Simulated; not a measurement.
Input for the program: R-wB97M-V/def2-TZVPPD on C2H6O (SMILES CCO). Files ending in .json are basis or fitting sets from the Basis Set Exchange.

Input:
```yaml
crystal:
  periodic: [false, false, false]
  atoms:
    - {symbol: C, position_ang: [-0.11833525, -1.25100268, 4.22418861]}
    - {symbol: C, position_ang: [-0.50047225, 0.21308964, 4.04760961]}
    - {symbol: O, position_ang: [0.38358329, 0.91316886, 3.19423249]}
    - {symbol: H, position_ang: [-0.79045521, -1.74907308, 4.92834996]}
    - {symbol: H, position_ang: [0.90261484, -1.33348690, 4.60104392]}
    - {symbol: H, position_ang: [-0.17212954, -1.78415002, 3.27167852]}
    - {symbol: H, position_ang: [-1.53610431, 0.28396639, 3.68449482]}
    - {symbol: H, position_ang: [-0.46693676, 0.72401793, 5.01275829]}
    - {symbol: H, position_ang: [0.27716409, 0.56315497, 2.28832008]}
basis:
  gaussian:
    orbitals: def2-TZVPPD.json
hamiltonian:
  xc: {name: wB97M-V}
scf: {lower_state_search: off}
```

Program output:

```
WARN dft: RAYON_NUM_THREADS=1 ignored (pool sized by the plan → 1); use --threads N
Functional definition: wB97M-V
these checks for a lower state are left out or cut short: stability, starts, cluster_reference, orbital_swaps, neighbouring_geometries, increment
integrals: 0.12 GiB planned
886 factors; their error is unknown
integrals: 0.15 GiB planned
302 factors; integrals over basis functions are off by at most 2.2e-5 eV
mean field: 1.27 GiB planned
mean field evaluation 1: about -4214.2299 eV, gradient 4.7e1 eV
mean field evaluation 2: about -4215.2274 eV, gradient 4.4e1 eV
mean field evaluation 4: about -4218.5675 eV, gradient 1.7e0 eV
mean field evaluation 8: about -4218.5814 eV, gradient 5.8e-2 eV
mean field evaluation 16: about -4218.5574 eV, gradient 2.8e-5 eV
mean field -4218.55743250 eV, -155.0291262036 hartree, gradient 7.3e-6 eV, S^2 0.000000; 0 other end points of the search recorded, 0 dependent functions left out
reference -4218.55748793 eV, -155.0291282404 hartree; 13, 13 occupied and 203, 203 virtual orbitals, 886 factors
Total energy: -4218.55748793 eV, -155.0291282404 hartree
Checks for a lower state left out: stability, starts, cluster_reference, orbital_swaps, neighbouring_geometries, increment
```

The run converged.

Cost: about 10 core-seconds (a rough figure).
